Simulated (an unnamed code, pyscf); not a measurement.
H₃C–NH₂ (SMILES CN) + H• (SMILES [H]) → CH₃• (SMILES [CH3]) + NH₃ (SMILES N), a substitution at N on the doublet surface: C–N broken, H–N formed. Optimised with ωB97X-D3(BJ)/def2-SVP in PySCF. Wave-function energies: unnamed code, frozen core, RHF or UHF references. In kcal/mol, from the separated reactants.

```tsv
level	barrier	reaction energy
ωB97X-D3(BJ)/def2-TZVP	23.14	-20.71
B3LYP-D3(BJ)/def2-TZVP	14.47	-24.52
CCSD(T)/cc-pV(D+d)Z	22.70	-20.79
CCSDT(Q)/cc-pV(D+d)Z	___	___
CCSD(T)/cc-pV(T+d)Z	20.43	-23.62
CCSD(T)/cc-pV(Q+d)Z	___	-23.63
```

### Question
What belongs in the gaps?

### Answer

- CCSDT(Q)/cc-pV(D+d)Z, barrier: 22.29
- CCSDT(Q)/cc-pV(D+d)Z, reaction energy: -20.82
- CCSD(T)/cc-pV(Q+d)Z, barrier: 19.96

In cc-pV(D+d)Z, going from CCSD(T) to CCSDT(Q) shifts the barrier by -0.41 and the reaction energy by -0.03 kcal/mol. With HF in the quadruple-zeta basis and the correlation energy extrapolated as X⁻³ from X = 3, 4, CCSD(T) gives 19.97 and -23.47; adding the double-zeta shift gives ΔE‡ = 19.56 and ΔE = -23.50 kcal/mol, without core correlation, relativity or geometry relaxation at these levels. The same reactants have a lower exit, to H₃C–NH• + H₂ (barrier +9.83 kcal/mol at ωB97M-D3(BJ), against +20.82 kcal/mol here). This is the saddle that the search found; another between the same sides may lie lower. The angle at the attacked N is 151°.
